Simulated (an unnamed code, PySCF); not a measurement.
Species: silicon monosulfide, SiS (charge 0, singlet). 
Structure (B3LYP-D3(BJ)/def2-TZVP (unnamed code) minimum search):
```
Si
S 1 1.9380
```


Wanted: enthalpy of formation at 298 K (from the atomisation energy, B3LYP-D3(BJ)/def2-TZVP harmonic zero-point and thermal terms from PySCF, and the atoms' enthalpies of formation in the G2/97 table, which holds older values for B and Si; no spin-orbit terms, and no core term in the frozen-core levels), in eV. Correlated levels leave the core frozen unless marked. UHF or UKS for open shells. Spin-orbit coupling is left out. No relativistic terms. The coupled-cluster limit lacks core correlation, which all-electron functionals hold. CBS(X,Y): correlation extrapolated as X^-3; Hartree-Fock from the larger set (for Q and 5 zeta extrapolated as (X+1)exp(-9√X)).

```json
[
 {"level": "HF/cc-pV(T+d)Z", "program": "unnamed code", "enthalpy of formation at 298 K (eV)": "3.63"}
]
```

Predict the CCSD(T)/CBS(cc-pV(Q+d)Z,cc-pV(5+d)Z) result (unnamed code).

1.15 eV
